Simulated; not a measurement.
H₃Si (SMILES [SiH3-]), charge -1, singlet, at the geometry of the source list (a gas-phase anion, which may not be bound at this level).

The program was given this input:
Input:
```yaml
crystal:
  periodic: [false, false, false]
  atoms:
    - {symbol: Si, position_ang: [0.21403400, 0.21403400, 0.21403400]}
    - {symbol: H, position_ang: [-0.64210100, -0.64210100, 1.07016900]}
    - {symbol: H, position_ang: [-0.64210100, 1.07016900, -0.64210100]}
    - {symbol: H, position_ang: [1.07016900, -0.64210100, -0.64210100]}
basis:
  gaussian:
    orbitals: 3-21G.json
total_charge: -1
magnetization: {spin_polarized: false}
correlation: {method: ccsd, electrons: all}
```
The basis file holds 3-21G in the JSON format of the Basis Set Exchange.

Task: What does this run give for the coupled-cluster correlation energy (without the perturbative part), number of basis functions, MP2 correlation energy, T1 diagnostic, total energy?

Result: 
```
Property                                                                   Value
------------------------------------------------------------------  ------------
coupled-cluster correlation energy (without the perturbative part)    -0.0831 Eh
number of basis functions                                                     19
MP2 correlation energy                                                -0.0636 Eh
T1 diagnostic                                                              0.005
total energy                                                        -289.1484 Eh
```

A gas-phase anion may not be bound at this level; its values then depend on the basis.
